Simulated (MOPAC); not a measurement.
# C2H6O2 (ethane-1,1-diol) at PM6-ORG(8 orbitals) (active occupied 5, ci PECI, root 3)

Aim: the electrostatic solvation energy at fixed shape (COSMO, dmf) of C2H6O2 (ethane-1,1-diol) at PM6-ORG(8 orbitals) (active occupied 5, ci PECI, root 3), from 2 runs. 

The calculation is run with MOPAC 23.2.5.

5 further runs of the same task are left out: 5 that didn't finish.

## (1) The structure to begin with

C2H6O2 has 10 atoms, charge 0, and is taken as a singlet. SMILES: `CC(O)O`. Geometry: relaxed at PBE0-D4/def2-TZVP. This is one conformer, not always the lowest.

Bond lengths: C1–C2 1.508 Å, C2–O3 1.403 Å, C2–O4 1.402 Å, C1–H5 1.090 Å, C1–H6 1.091 Å, C1–H7 1.094 Å, C2–H8 1.097 Å, O3–H9 0.962 Å, O4–H10 0.964 Å. Some angles: C1–C2–O3 107.2°, C1–C2–O4 112.8°, O3–C2–O4 111.3°, C1–C2–H8 110.8°, O3–C2–H8 110.6°, O4–C2–H8 104.1°, C2–C1–H5 110.0°, C2–C1–H6 110.6°, C2–C1–H7 109.8°, C2–O3–H9 107.5°.

## (2) The excited states at PM6-ORG(8 orbitals) (active occupied 5, ci PECI, root 3)

File input.mop:

```
PM6-ORG PECI ROOT=3 MECI SINGLET C.I.=(8,5) 1SCF AUX(PRECISION=6) THREADS=1
job C2H6O2

C     -0.477000     0.980100    -0.151400
C     -0.101200    -0.477300    -0.059500
O      0.155000    -0.755600     1.291500
O      0.997500    -0.807800    -0.865500
H     -0.674600     1.250100    -1.189100
H     -1.364700     1.185600     0.448200
H      0.341100     1.597900     0.230000
H     -0.911500    -1.113000    -0.438100
H      0.393800    -1.685300     1.355000
H      1.724700    -0.225900    -0.618500
```

The run is started by

```console
mopac input.mop
```

input.out:

```text
MOPAC v23.2.5
PM6-ORG CALCULATION RESULTS

 *  PM6-ORG    - The PM6-ORG Hamiltonian to be used
 *  SINGLET    - SPIN STATE DEFINED AS A SINGLET
 *  C.I.=(N,M) - 5 DOUBLY FILLED LEVELS USED IN A C.I. INVOLVING 8 M.O.'S
 *  ROOT       - IN A C.I. CALCULATION, ROOT "3" TO BE OPTIMIZED.
 *  1SCF       - DO 1 SCF AND THEN STOP
 *  PECI       - SINGLE AND PAIRED ELECTRON EXCITATIONS ONLY
 *  THREADS=1  - MULTI-THREADING NOT USED
 *  AUX        - OUTPUT AUXILIARY INFORMATION
 *  MECI       - M.E.C.I. WORKING TO BE PRINTED
PM6-ORG PECI ROOT=3 MECI SINGLET C.I.=(8,5) 1SCF AUX(PRECISION=6) THREADS=1
 job C2H6O2

   ATOM   CHEMICAL          X               Y               Z
  NUMBER   SYMBOL      (ANGSTROMS)     (ANGSTROMS)     (ANGSTROMS)

     1       C         -0.47700000  *   0.98010000  *  -0.15140000  *
     2       C         -0.10120000  *  -0.47730000  *  -0.05950000  *
     3       O          0.15500000  *  -0.75560000  *   1.29150000  *
     4       O          0.99750000  *  -0.80780000  *  -0.86550000  *
     5       H         -0.67460000  *   1.25010000  *  -1.18910000  *
     6       H         -1.36470000  *   1.18560000  *   0.44820000  *
     7       H          0.34110000  *   1.59790000  *   0.23000000  *
     8       H         -0.91150000  *  -1.11300000  *  -0.43810000  *
     9       H          0.39380000  *  -1.68530000  *   1.35500000  *
    10       H          1.72470000  *  -0.22590000  *  -0.61850000  *

          CARTESIAN COORDINATES

    NO.       ATOM           X           Y           Z

     1         C         -0.4770      0.9801     -0.1514
     2         C         -0.1012     -0.4773     -0.0595
     3         O          0.1550     -0.7556      1.2915
     4         O          0.9975     -0.8078     -0.8655
     5         H         -0.6746      1.2501     -1.1891
     6         H         -1.3647      1.1856      0.4482
     7         H          0.3411      1.5979      0.2300
     8         H         -0.9115     -1.1130     -0.4381
     9         H          0.3938     -1.6853      1.3550
    10         H          1.7247     -0.2259     -0.6185

           Empirical Formula: C2 H6 O2  =    10 atoms

      MOLECULAR POINT GROUP   :   C1

 SINGLET STATE CALCULATION

      RHF CALCULATION, NO. OF DOUBLY OCCUPIED LEVELS = 13

 -------------------------------------------------------------------------------
 PM6-ORG PECI ROOT=3 MECI SINGLET C.I.=(8,5) 1SCF AUX(PRECISION=6) THREADS=1
 job C2H6O2

     1SCF WAS SPECIFIED, SO BFGS WAS NOT USED
     SCF FIELD WAS ACHIEVED

                              PM6-ORG CALCULATION

          FINAL HEAT OF FORMATION =         34.17703 KCAL/MOL =     142.99670 KJ/MOL

          COSMO AREA              =         96.70 SQUARE ANGSTROMS
          COSMO VOLUME            =         79.97 CUBIC ANGSTROMS

          IONIZATION POTENTIAL    =         11.810633 EV          STATE:   3 SINGLET A
          HOMO LUMO ENERGIES (EV) =        -11.811  2.452
          NO. OF FILLED LEVELS    =         13
          MOLECULAR WEIGHT        =         62.0682         POINT GROUP:  C1

          MOLECULAR DIMENSIONS (Angstroms)

            Atom       Atom       Distance
            H     9    H     5     4.02871
            H     6    H    10     3.36095
            H     7    H     8     2.79668

          SCF CALCULATIONS        =          1

          WALL-CLOCK TIME         =      0.008 SECONDS
          COMPUTATION TIME        =      0.011 SECONDS

   ATOM   CHEMICAL          X               Y               Z
  NUMBER   SYMBOL      (ANGSTROMS)     (ANGSTROMS)     (ANGSTROMS)

     1       C         -0.47700000  *   0.98010000  *  -0.15140000  *
     2       C         -0.10120000  *  -0.47730000  *  -0.05950000  *
     3       O          0.15500000  *  -0.75560000  *   1.29150000  *
     4       O          0.99750000  *  -0.80780000  *  -0.86550000  *
     5       H         -0.67460000  *   1.25010000  *  -1.18910000  *
     6       H         -1.36470000  *   1.18560000  *   0.44820000  *
     7       H          0.34110000  *   1.59790000  *   0.23000000  *
     8       H         -0.91150000  *  -1.11300000  *  -0.43810000  *
     9       H          0.39380000  *  -1.68530000  *   1.35500000  *
    10       H          1.72470000  *  -0.22590000  *  -0.61850000  *

                             CARTESIAN COORDINATES

   1    C       -0.477000000     0.980100000    -0.151400000
   2    C       -0.101200000    -0.477300000    -0.059500000
   3    O        0.155000000    -0.755600000     1.291500000
   4    O        0.997500000    -0.807800000    -0.865500000
   5    H       -0.674600000     1.250100000    -1.189100000
   6    H       -1.364700000     1.185600000     0.448200000
   7    H        0.341100000     1.597900000     0.230000000
   8    H       -0.911500000    -1.113000000    -0.438100000
   9    H        0.393800000    -1.685300000     1.355000000
  10    H        1.724700000    -0.225900000    -0.618500000

           Empirical Formula: C2 H6 O2  =    10 atoms

      MOLECULAR POINT GROUP   :   C1

                  EIGENVALUES
 -40.33343 -39.80668 -25.59055 -21.77297 -19.30327 -17.22092 -16.22601 -15.71014
 -14.41157 -14.01560 -12.40563 -12.04623 -11.81063   2.45230   2.62758   3.76716
   5.11145   5.22569   5.85633   5.94865   6.14400   6.23368

              NET ATOMIC CHARGES AND DIPOLE CONTRIBUTIONS

  ATOM NO.   TYPE          CHARGE      No. of ELECS.   s-Pop       p-Pop
    1          C          -0.196518        4.1965     0.99414     3.20238
    2          C           0.129086        3.8709     1.16578     2.70513
    3          O          -0.536902        6.5369     1.90071     4.63619
    4          O          -0.186614        6.1866     1.93188     4.25474
    5          H           0.077703        0.9223     0.92230
    6          H           0.080275        0.9197     0.91972
    7          H           0.074816        0.9252     0.92518
    8          H           0.023453        0.9765     0.97655
    9          H           0.317992        0.6820     0.68201
   10          H           0.216709        0.7833     0.78329
 DIPOLE           X         Y         Z       TOTAL
 POINT-CHG.     0.732     0.015    -1.261     1.458
 HYBRID        -0.189    -0.032     0.407     0.450
 SUM            0.543    -0.017    -0.854     1.012

          ATOMIC ORBITAL ELECTRON POPULATIONS

     Atom    s        px        py        pz
    1  C   0.99414   1.10251   1.00223   1.09765
    2  C   1.16578   1.02899   0.92113   0.75501
    3  O   1.90071   1.85995   1.40726   1.36898
    4  O   1.93188   1.32904   1.38187   1.54383
    5  H   0.92230
    6  H   0.91972
    7  H   0.92518
    8  H   0.97655
    9  H   0.68201
   10  H   0.78329

          MULTI-ELECTRON CONFIGURATION INTERACTION CALCULATION

          COMPONENT OF SPIN  =  0.0

           NO OF CONFIGURATIONS CONSIDERED = 46

 CONFIGURATIONS CONSIDERED IN C.I.
 M.O. NUMBER :         9  10  11  12  13  14  15  16
          ENERGY

              1        1   1   1   1   1   0   0   0
          0.0000       1   1   1   1   1   0   0   0

              2        1   1   1   1   1   0   0   0
          6.0643       1   1   1   1   0   1   0   0

              3        1   1   1   1   1   0   0   0
          6.5692       1   1   1   1   0   0   1   0

              4        1   1   1   1   1   0   0   0
          8.2958       1   1   1   1   0   0   0   1

              5        1   1   1   1   1   0   0   0
          6.3758       1   1   1   0   1   1   0   0

              6        1   1   1   1   1   0   0   0
          6.8570       1   1   1   0   1   0   1   0

              7        1   1   1   1   1   0   0   0
          8.6186       1   1   1   0   1   0   0   1

              8        1   1   1   1   1   0   0   0
          6.9632       1   1   0   1   1   1   0   0

              9        1   1   1   1   1   0   0   0
          7.3308       1   1   0   1   1   0   1   0

             10        1   1   1   1   1   0   0   0
          8.5798       1   1   0   1   1   0   0   1

             11        1   1   1   1   1   0   0   0
          9.7257       1   0   1   1   1   1   0   0

             12        1   1   1   1   1   0   0   0
         10.0279       1   0   1   1   1   0   1   0

             13        1   1   1   1   1   0   0   0
          9.8677       1   0   1   1   1   0   0   1

             14        1   1   1   1   1   0   0   0
         10.2851       0   1   1   1   1   1   0   0

             15        1   1   1   1   1   0   0   0
         10.5812       0   1   1   1   1   0   1   0

             16        1   1   1   1   1   0   0   0
         10.0320       0   1   1   1   1   0   0   1

             17        1   1   1   1   0   1   0   0
          6.0643       1   1   1   1   1   0   0   0

             18        1   1   1   1   0   1   0   0
         13.9757       1   1   1   1   0   1   0   0

             19        1   1   1   1   0   0   1   0
          6.5692       1   1   1   1   1   0   0   0

             20        1   1   1   1   0   0   1   0
         15.1161       1   1   1   1   0   0   1   0

             21        1   1   1   1   0   0   0   1
          8.2958       1   1   1   1   1   0   0   0

             22        1   1   1   1   0   0   0   1
         21.4225       1   1   1   1   0   0   0   1

             23        1   1   1   0   1   1   0   0
          6.3758       1   1   1   1   1   0   0   0

             24        1   1   1   0   1   1   0   0
         15.1315       1   1   1   0   1   1   0   0

             25        1   1   1   0   1   0   1   0
          6.8570       1   1   1   1   1   0   0   0

             26        1   1   1   0   1   0   1   0
         15.5244       1   1   1   0   1   0   1   0

             27        1   1   1   0   1   0   0   1
          8.6186       1   1   1   1   1   0   0   0

             28        1   1   1   0   1   0   0   1
         22.4575       1   1   1   0   1   0   0   1

             29        1   1   0   1   1   1   0   0
          6.9632       1   1   1   1   1   0   0   0

             30        1   1   0   1   1   1   0   0
         16.1341       1   1   0   1   1   1   0   0

             31        1   1   0   1   1   0   1   0
          7.3308       1   1   1   1   1   0   0   0

             32        1   1   0   1   1   0   1   0
         16.7799       1   1   0   1   1   0   1   0

             33        1   1   0   1   1   0   0   1
          8.5798       1   1   1   1   1   0   0   0

             34        1   1   0   1   1   0   0   1
         20.7660       1   1   0   1   1   0   0   1

             35        1   0   1   1   1   1   0   0
          9.7257       1   1   1   1   1   0   0   0

             36        1   0   1   1   1   1   0   0
         24.2474       1   0   1   1   1   1   0   0

             37        1   0   1   1   1   0   1   0
         10.0279       1   1   1   1   1   0   0   0

             38        1   0   1   1   1   0   1   0
         24.4371       1   0   1   1   1   0   1   0

             39        1   0   1   1   1   0   0   1
          9.8677       1   1   1   1   1   0   0   0

             40        1   0   1   1   1   0   0   1
         22.7022       1   0   1   1   1   0   0   1

             41        0   1   1   1   1   1   0   0
         10.2851       1   1   1   1   1   0   0   0

             42        0   1   1   1   1   1   0   0
         26.6000       0   1   1   1   1   1   0   0

             43        0   1   1   1   1   0   1   0
         10.5812       1   1   1   1   1   0   0   0

             44        0   1   1   1   1   0   1   0
         26.6805       0   1   1   1   1   0   1   0

             45        0   1   1   1   1   0   0   1
         10.0320       1   1   1   1   1   0   0   0

             46        0   1   1   1   1   0   0   1
         23.4041       0   1   1   1   1   0   0   1

  STATE       ENERGY (EV)        Q.N.  SPIN   SYMMETRY              POLARIZATION
         ABSOLUTE     RELATIVE                                X           Y           Z

    1    -0.053669    0.000000     1   SINGLET     A         0.0018      0.0030      0.0018
    2     4.715508    4.769177     1   TRIPLET     A
    3     4.979855    5.033525     2   TRIPLET     A
    4     5.752912    5.806582     2   SINGLET     A         0.0054      0.0002      0.0302
    5+    5.956371    6.010041     3+  SINGLET     A
    6     6.452492    6.506162     3   TRIPLET     A
    7     6.879011    6.932680     4   TRIPLET     A
    8     7.028724    7.082394     4   SINGLET     A         0.0199      0.0008      0.1362
    9     7.071883    7.125552     5   TRIPLET     A
   10     7.255535    7.309204     5   SINGLET     A         0.0082      0.0303      0.1735
   11     7.344560    7.398229     6   TRIPLET     A
   12     7.464865    7.518534     6   SINGLET     A         0.0297      0.0027      0.0238
   13     7.623165    7.676834     7   TRIPLET     A
   14     8.075121    8.128790     7   SINGLET     A         0.0062      0.0041      0.0060
   15     8.231620    8.285289     8   SINGLET     A         0.0034      0.0001      0.0129
   16     8.385691    8.439360     8   TRIPLET     A
   17     8.686897    8.740566     9   SINGLET     A         0.0166      0.0210      0.0003
   18     8.885326    8.938995     9   TRIPLET     A
   19     8.958008    9.011677    10   SINGLET     A         0.0025      0.0011      0.0001
   20     9.313946    9.367615    10   TRIPLET     A
   21     9.467481    9.521150    11   TRIPLET     A
   22     9.589788    9.643457    11   SINGLET     A         0.0034      0.0100      0.0016
   23     9.815445    9.869114    12   SINGLET     A         0.0133      0.0047      0.0109
   24     9.993080   10.046750    12   TRIPLET     A
   25    10.199146   10.252816    13   SINGLET     A         0.0011      0.0001      0.0208
   26    10.249835   10.303504    13   TRIPLET     A
   27    10.407212   10.460881    14   TRIPLET     A
   28    10.475955   10.529624    14   SINGLET     A         0.0017      0.0031      0.0003
   29    10.727983   10.781652    15   TRIPLET     A
   30    10.743051   10.796721    15   SINGLET     A         0.0046      0.0002      0.0174
   31    10.933661   10.987330    16   SINGLET     A         0.0044      0.0006      0.0103
   32    11.967294   12.020963    17   SINGLET     A         0.0021      0.0008      0.0002
   33    14.234810   14.288479    18   SINGLET     A         0.0012      0.0005      0.0257
   34    14.725860   14.779529    19   SINGLET     A         0.0083      0.0008      0.0051
   35    15.901188   15.954857    20   SINGLET     A         0.0000      0.0012      0.0106
   36    17.124668   17.178337    21   SINGLET     A         0.0000      0.0001      0.0015
   37    18.783132   18.836801    22   SINGLET     A         0.0000      0.0004      0.0008
   38    20.176509   20.230179    23   SINGLET     A         0.0001      0.0000      0.0001
   39    20.731169   20.784838    24   SINGLET     A
   40    22.341747   22.395416    25   SINGLET     A         0.0000      0.0000      0.0001
   41    22.992932   23.046601    26   SINGLET     A         0.0000      0.0000      0.0003
   42    23.246831   23.300500    27   SINGLET     A         0.0000      0.0000      0.0000
   43    24.400555   24.454225    28   SINGLET     A         0.0000      0.0000      0.0001
   44    25.313028   25.366697    29   SINGLET     A         0.0000      0.0001      0.0001
   45    25.936369   25.990038    30   SINGLET     A         0.0000      0.0000      0.0001
   46    28.240669   28.294338    31   SINGLET     A
           The "+" symbol indicates the root used.

 *                    *
 * JOB ENDED NORMALLY *
 *                    *

 TOTAL JOB TIME:             0.02 SECONDS

 == MOPAC DONE ==
```

Wall time 0.04 s (1 thread of Arm Neoverse V2, shared host).

The roots found:

```
excited state  energy (eV)    label
            1        4.769  triplet
            2        5.034  triplet
            3        5.807  singlet
            4        6.010  singlet
            5        6.506  triplet
            6        6.933  triplet
            7        7.082  singlet
            8        7.126  triplet
            9        7.309  singlet
           10        7.398  triplet
           11        7.519  singlet
           12        7.677  triplet
           13        8.129  singlet
           14        8.285  singlet
           15        8.439  triplet
           16        8.741  singlet
           17        8.939  triplet
           18        9.012  singlet
           19        9.368  triplet
           20        9.521  triplet
```

(Part 1 of 2 ends here.)
